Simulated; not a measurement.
in.yaml

```yaml
crystal:
  periodic: [false, false, false]
  atoms:
    - {symbol: Ge, position_ang: [0.000000, 0.000000, 2.061200]}
    - {symbol: Si, position_ang: [0.000000, 0.000000, -0.273700]}
    - {symbol: O, position_ang: [0.000000, 0.000000, -1.787500]}
basis:
  gaussian: {orbitals: cc-pVDZ}
total_charge: 1
magnetization: {spin_polarized: false, initial_magnetization: 1}
correlation: {active_space: {window: {electrons: 1, orbitals: 2}, states: [{multiplicity: 2, weights: [1, 0.5]}]}}
scf: {lower_state_search: full}
```

```sh
$ dft run in.yaml --threads 1 --pin off --events-out ev --progress --plain --max-ram 2393MiB
```

Log:

```
1086 factors; integrals over basis functions are off by at most 1.8e-7 eV
mean field evaluation 1: about -66347.2630 eV, gradient 7.7e1 eV
mean field evaluation 2: about -66347.2683 eV, gradient 7.7e1 eV
mean field evaluation 4: about -66360.4765 eV, gradient 2.0e1 eV
mean field evaluation 8: about -66362.8377 eV, gradient 2.8e-1 eV
mean field evaluation 16: about -66360.1993 eV, gradient 2.5e-1 eV
mean field evaluation 32: about -66362.8375 eV, gradient 1.3e-2 eV
mean field evaluation 64: about -66360.1215 eV, gradient 3.1e0 eV
mean field evaluation 96: about -66361.3055 eV, gradient 7.7e-1 eV
mean field evaluation 128: about -66358.8539 eV, gradient 4.8e0 eV
mean field evaluation 160: about -66362.8195 eV, gradient 1.1e0 eV
mean field evaluation 192: about -66362.8268 eV, gradient 4.7e-1 eV
mean field -66362.83746989 eV, -2438.7892946714 hartree, gradient 3.0e-6 eV, S^2 0.750000; 12 other end points of the search recorded, 0 dependent functions left out
reference -66362.83746989 eV, -2438.7892946714 hartree; 27, 26 occupied and 32, 33 virtual orbitals, 1086 factors
state -66362.83416664 eV, -2438.7891732796 hartree
state -66362.82448991 eV, -2438.7888176661 hartree
Total energy: -66362.83094107 eV, -2438.7890547418 hartree
```

Natural occupations, averaged over the states: 0.6667 0.3333.

The total printed last is the weighted mean of the 2 states, 0.003 eV above the lowest of them, and is no single state's energy.

Ran on 1 thread of Arm Neoverse V1, shared host: 12 s wall, 0.26 GiB peak host memory.
